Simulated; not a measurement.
in.yaml

```yaml
crystal:
  periodic: [false, false, false]
  atoms:
    - {symbol: Al, position_ang: [0.000000, 0.000000, 0.000000]}
    - {symbol: H, position_ang: [0.000000, 0.000000, 1.819000]}
basis:
  gaussian: {orbitals: "6-31G*", fitting: {mean_field: def2-universal-jkfit}}
magnetization: {spin_polarized: false}
correlation: {method: ccsdtq, electrons: valence}
accuracy: high
```

```sh
$ dft run in.yaml --threads 1 --pin off --events-out ev --progress --plain --max-ram 2393MiB
```

The program prints:

```
146 factors; integrals over basis functions are off by at most 1.2e-1 eV
mean field evaluation 1: about -6596.6171 eV, gradient 6.5e0 eV
mean field evaluation 2: about -6596.9242 eV, gradient 1.6e0 eV
mean field evaluation 4: about -6596.9472 eV, gradient 5.1e-2 eV
mean field evaluation 8: about -6596.9242 eV, gradient 1.6e0 eV
mean field -6596.94724103 eV, -242.4333395365 hartree, gradient 8.6e-9 eV, S^2 0.000000; 0 other end points of the search recorded, 0 dependent functions left out; unrestricted orbitals would lower it
5 core orbitals not correlated: weight in the atoms' cores, before any rotation towards them, 1.000 or more for the frozen orbitals, at most 0.000 for the correlated occupied ones
reference -6596.94724103 eV, -242.4333395365 hartree; 2, 2 occupied and 14, 14 virtual orbitals, 146 factors
second order -1.15313550 eV of doubles, -0.00000000 eV of singles
cycle   1  -1.48165211 eV  change   -3.3e-1 eV  update   6.8e-2
cycle   2  -1.72592798 eV  change   -2.4e-1 eV  update   3.4e-2
cycle   3  -1.73364424 eV  change   -7.7e-3 eV  update   6.6e-3
cycle   4  -1.73720152 eV  change   -3.6e-3 eV  update   1.8e-3
cycle   5  -1.73723577 eV  change   -3.4e-5 eV  update   5.8e-4
cycle   6  -1.73690105 eV  change    3.3e-4 eV  update   1.3e-4
cycle   7  -1.73702247 eV  change   -1.2e-4 eV  update   3.8e-5
cycle   8  -1.73703883 eV  change   -1.6e-5 eV  update   1.2e-5
cycle   9  -1.73702724 eV  change    1.2e-5 eV  update   4.4e-6
cycle  10  -1.73703389 eV  change   -6.6e-6 eV  update   1.6e-6
cycle  11  -1.73703385 eV  change    3.3e-8 eV  update   5.1e-7
cycle  12  -1.73703375 eV  change    1.1e-7 eV  update   1.8e-7
cycle  13  -1.73703367 eV  change    7.6e-8 eV  update   5.1e-8
cycle  14  -1.73703369 eV  change   -1.9e-8 eV  update   2.4e-8
cycle  15  -1.73703367 eV  change    2.4e-8 eV  update   2.0e-8
cycle  16  -1.73703366 eV  change    1.2e-8 eV  update   9.6e-9
cycle  17  -1.73703365 eV  change   9.9e-10 eV  update   2.3e-9
cycle  18  -1.73703366 eV  change  -2.2e-10 eV  update  6.1e-10
cycle  19  -1.73703366 eV  change  -6.0e-11 eV  update  2.7e-10
Total energy: -6598.68427469 eV, -242.4971743459 hartree
```

Ran on 1 thread of Arm Neoverse V2, shared host: 0.51 s wall, 0.2 GiB peak host memory.
